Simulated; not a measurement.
Job for the program: R-MP2/aug-cc-pVTZ on CH3F (SMILES CF) with ghost functions.

Input:
```yaml
crystal:
  periodic: [false, false, false]
  atoms:
    - {symbol: C, position_ang: [-0.38878277, -0.57354343, 3.42980110]}
    - {symbol: F, position_ang: [0.82840653, -0.54719324, 2.75736416]}
    - {symbol: H, position_ang: [-1.18848942, -0.38937116, 2.71199217]}
    - {symbol: H, position_ang: [-0.51336985, -1.55451909, 3.89000527]}
    - {symbol: H, position_ang: [-0.38268874, 0.20320699, 4.19546880]}
basis:
  gaussian:
    orbitals: aug-cc-pVTZ
    ghost_atoms:
      - {symbol: N, position_ang: [-0.43196087, 0.02126841, -0.04456278]}
      - {symbol: N, position_ang: [0.49950556, 0.05338491, -0.61087476]}
magnetization: {spin_polarized: false}
correlation: {method: mp2, electrons: outside_noble_gas}
scf: {lower_state_search: off}
```

It printed:

```
WARN dft: RAYON_NUM_THREADS=1 ignored (pool sized by the plan → 1); use --threads N
Functional definition: HF
these checks for a lower state are left out or cut short: stability, starts, cluster_reference, orbital_swaps, neighbouring_geometries, increment
integrals: 0.59 GiB planned
1467 factors; integrals over basis functions are off by at most 7.4e-4 eV
mean field: 0.73 GiB planned
mean field evaluation 1: about -3784.0665 eV, gradient 2.2e1 eV
mean field evaluation 2: about -3784.0666 eV, gradient 2.2e1 eV
mean field evaluation 4: about -3785.0115 eV, gradient 2.5e0 eV
mean field evaluation 8: about -3785.0256 eV, gradient 4.3e-5 eV
mean field -3785.02557680 eV, -139.0971243649 hartree, gradient 1.5e-6 eV, S^2 0.000000; 0 other end points of the search recorded, 0 dependent functions left out
2 core orbitals not correlated
reference -3785.02557680 eV, -139.0971243649 hartree; 7, 7 occupied and 244, 244 virtual orbitals, 1467 factors
second order -12.09576558 eV of doubles, -0.00000000 eV of singles
Total energy: -3797.12134238 eV, -139.5416355510 hartree
Checks for a lower state left out: stability, starts, cluster_reference, orbital_swaps, neighbouring_geometries, increment
```

The calculation finished and met its thresholds.

Cost: roughly 1.9 core-seconds.
